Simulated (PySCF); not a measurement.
System: zinc-blende GaN (metastable phase). Method: evGW@PBE (GTH pseudopotentials, Gaussian basis; PySCF).

The same calculation (at a fixed cell, not relaxed at this level and not confirmed as the measured one, 11.566 Å³/atom) with different numerical settings; throughout: k mesh 2×2×2:

| run | basis | gap over the k-points evaluated (eV) | rough time |
|---|---|---|---|
| 1 | DZ | 2.106 | 5 core-min |
| 2 | TZ | 1.651 | 20 core-min |
| 3 | QZ | 1.675 | 50 core-min |

In the column gap over the k-points evaluated (eV) the first row differs from the last by +0.431 and the next to last by -0.024.

The last row is no converged limit: the Γ-centred 2×2×2 mesh is far too coarse for GW here. It strongly overestimates the screening, which leaves all three gaps far too low, so the rows show only what the basis does at this mesh, not the gap of GaN or the accuracy of evGW.

Spin–orbit coupling is not included.
